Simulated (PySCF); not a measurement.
**One shape, several levels: triplet C2H5Cl**

We compute a comparison of 6 runs (U-revPBE/6-311+G**, UB3LYP/6-311+G**, UBHLYP/6-311+G**, UCAM-B3LYP/6-311+G**, UM06-L/6-311+G**, UPBE0/6-311+G**) of triplet C2H5Cl. Input form: a Python script.

Program for the calculation: PySCF 2.14.0.

### Step 1. The system as given

C2H5Cl: 8 atoms, total charge 0, spin state triplet. As SMILES of the parent species, `CCCl`. The shape is that of a PBE0-D4/def2-TZVP optimisation. That shape belongs to the parent species and isn't relaxed for this state.

Bond lengths: C1–C2 1.507 Å, C2–Cl3 1.788 Å, C1–H4 1.094 Å, C1–H5 1.091 Å, C1–H6 1.091 Å, C2–H7 1.089 Å, C2–H8 1.089 Å. Some angles: C1–C2–Cl3 111.4°, C1–C2–H7 111.9°, C1–C2–H8 111.9°, Cl3–C2–H7 106.3°, Cl3–C2–H8 106.3°, C2–C1–H4 109.6°, C2–C1–H5 111.0°, C2–C1–H6 111.0°, H7–C2–H8 108.7°, H4–C1–H5 108.4°.

### Step 2. The energy at U-revPBE/6-311+G(d,p) (run 1)

File input.py:

```python
from pyscf import gto, dft

mol = gto.M(
    atom='''
C     -0.837168     1.107002    -0.587667
C      0.523549    -1.170024     0.448111
Cl     3.527760    -0.329682     1.745124
H     -2.663210     0.528330    -1.364704
H      0.255208     2.001125    -2.090264
H     -1.172745     2.503944     0.890987
H      0.897658    -2.571955    -1.012402
H     -0.531051    -2.068721     1.970833
''',
    verbose=4,
    charge=0,
    max_memory=1860,
    basis='6-311+g**',
    spin=2,
    unit='bohr',
)

mf = dft.UKS(mol)
mf.xc = 'revpbe'
mf.conv_tol = 1e-10
mf.grids.level = 5
mf.kernel()
if not mf.converged:
    mf = mf.newton().run(mf.mo_coeff, mf.mo_occ)

etot = mf.e_tot
print('Final energy', etot)
```

Run with:

```bash
OMP_NUM_THREADS=1 python input.py
```

The program printed:

```text
PySCF version 2.14.0

[... 71 lines left out ...]
[... the frontier-level lines of each cycle are left out ...]
[... 17 lines left out ...]
[... 17 lines left out ...]
[... 17 lines left out ...]
[... 1 line left out ...]
cycle= 12 E= -539.109481635854  delta_E= -1.63e-10  |g|= 9.67e-06  |ddm|= 0.00036


cycle= 13 E= -539.109481635948  delta_E= -9.37e-11  |g|= 1.14e-06  |ddm|= 0.000146


Extra cycle  E= -539.109481635942  delta_E= 5.68e-12  |g|= 2.66e-06  |ddm|= 3.65e-05
converged SCF energy = -539.109481635942  <S^2> = 2.0021288  2S+1 = 3.0014188
Final energy -539.1094816359418
```

It took 38 s on 1 thread of Arm Neoverse V2, shared host; peak memory 0.55 GiB.

### Step 3. The energy at UB3LYP/6-311+G(d,p) (run 2)

File input.py:

```python
from pyscf import gto, dft

mol = gto.Mole()
mol.atom = [
    ('C', (-0.443010, 0.585800, -0.310980)),
    ('C', (0.277050, -0.619150, 0.237130)),
    ('Cl', (1.866810, -0.174460, 0.923480)),
    ('H', (-1.409310, 0.279580, -0.722170)),
    ('H', (0.135050, 1.058950, -1.106120)),
    ('H', (-0.620590, 1.325030, 0.471490)),
    ('H', (0.475020, -1.361020, -0.535740)),
    ('H', (-0.281020, -1.094720, 1.042920)),
]
mol.spin = 2
mol.charge = 0
mol.max_memory = 1860
mol.verbose = 3
mol.basis = '6-311+g**'
mol.build()

mf = dft.UKS(mol, xc='b3lyp')
mf.conv_tol = 1e-10
mf.grids.level = 5
mf.kernel()
if not mf.converged:
    mf = mf.newton().run(mf.mo_coeff, mf.mo_occ)

energy = mf.e_tot
print('Final energy', energy)
```

Run with:

```bash
OMP_NUM_THREADS=1 python input.py
```

The program printed:

```text
WARN: HOMO -0.0389922192593022 >= LUMO -0.338125752458396

WARN: HOMO -0.0488902983452484 >= LUMO -0.249324280838838

WARN: HOMO -0.0753900582214325 >= LUMO -0.262225516214973

WARN: HOMO -0.0724870228811491 >= LUMO -0.26185378154998

WARN: HOMO -0.0726099595819929 >= LUMO -0.257357515196527

WARN: HOMO -0.0726414092800028 >= LUMO -0.256543570810195

WARN: HOMO -0.0723405502872737 >= LUMO -0.255624383735702

WARN: HOMO -0.0725149482950182 >= LUMO -0.255752138564809

WARN: HOMO -0.0723836483629169 >= LUMO -0.255522026673177

WARN: HOMO -0.0723675980975363 >= LUMO -0.255478883652852

WARN: HOMO -0.0723557827950568 >= LUMO -0.255452466885689

WARN: HOMO -0.0723536883103598 >= LUMO -0.255444381339738

WARN: HOMO -0.0723540364909092 >= LUMO -0.255444478562838

WARN: HOMO -0.0723534687567224 >= LUMO -0.255443383339062

WARN: HOMO -0.0723537686598472 >= LUMO -0.25544393160387

converged SCF energy = -539.2315614216  <S^2> = 2.003464  2S+1 = 3.0023085
Final energy -539.2315614215996
```

It took 44 s on 1 thread of Arm Neoverse V2, shared host; peak memory 0.55 GiB.

Runs 3 to 5 aren't shown in full; the table further down has their settings and results.

### Step 4. The energy at UPBE0/6-311+G(d,p) (run 6)

File geometry.xyz:

```xyz
8

C     -0.443010     0.585800    -0.310980
C      0.277050    -0.619150     0.237130
Cl     1.866810    -0.174460     0.923480
H     -1.409310     0.279580    -0.722170
H      0.135050     1.058950    -1.106120
H     -0.620590     1.325030     0.471490
H      0.475020    -1.361020    -0.535740
H     -0.281020    -1.094720     1.042920
```

File job.py:

```python
from pyscf import gto, dft

system = gto.M(
    atom='geometry.xyz',
    verbose=4,
    charge=0,
    max_memory=1860,
    basis='6-311+g**',
    spin=2,
)

mf = dft.UKS(system, xc='pbe0')
mf.conv_tol = 1e-10
mf.grids.level = 5
mf.kernel()
if not mf.converged:
    mf = mf.newton().run(mf.mo_coeff, mf.mo_occ)

energy = mf.e_tot
print('E(%s) = %.9f' % ('PBE0', energy))
```

Run with:

```bash
OMP_NUM_THREADS=1 python job.py
```

The program printed:

```text
PySCF version 2.14.0

[... 62 lines left out ...]
[... the frontier-level lines of each cycle are left out ...]
[... 17 lines left out ...]
[... 17 lines left out ...]
[... 17 lines left out ...]
[... 17 lines left out ...]
[... 1 line left out ...]
cycle= 14 E= -538.957432708115  delta_E= -1.57e-10  |g|= 1.67e-06  |ddm|= 0.00114


cycle= 15 E= -538.957432708122  delta_E= -6.25e-12  |g|= 4.03e-07  |ddm|= 8.4e-05


Extra cycle  E= -538.957432708121  delta_E= 6.82e-13  |g|= 2.29e-07  |ddm|= 2.02e-05
converged SCF energy = -538.957432708121  <S^2> = 2.0040303  2S+1 = 3.0026856
E(PBE0) = -538.957432708
```

It took 46 s on 1 thread of Arm Neoverse V2, shared host; peak memory 0.55 GiB.

### Step 5. The series

| run | level | energy (Eh) | dipole moment (D) | HOMO energy (eV) | ⟨S²⟩ | wall time |
| --- | --- | --- | --- | --- | --- | --- |
| 1 | U-revPBE/6-311+G** | -539.109482 | 0.95 | -1.28 | 2.002 | 38 s |
| 2 | UB3LYP/6-311+G** | -539.231561 | 0.86 | -1.97 | 2.003 | 44 s |
| 3 | UBHLYP/6-311+G** | -539.149440 | 0.72 | -2.93 | 2.006 | 46 s |
| 4 | UCAM-B3LYP/6-311+G** | -539.170066 | 0.82 | -3.19 | 2.004 | 68 s |
| 5 | UM06-L/6-311+G** | -539.183804 | 1.27 | -1.04 | 2.005 | 98 s |
| 6 | UPBE0/6-311+G** | -538.957433 | 0.91 | -2.10 | 2.004 | 46 s |

### Step 6. Results

| quantity | value |
| --- | --- |
| run 6: total energy | -538.95743 Eh |
| run 6: dipole moment | 0.91 D |
| run 6: HOMO energy (highest over α and β) | -2.10 eV |
| run 6: ⟨S²⟩ | 2.004 |

In words: The dipole moment (its size) runs from 0.72 D (UBHLYP/6-311+G**) to 1.27 D (UM06-L/6-311+G**). Totals of different functionals can't be ranked against each other. All runs together took 5.7 min, the longest 98 s.
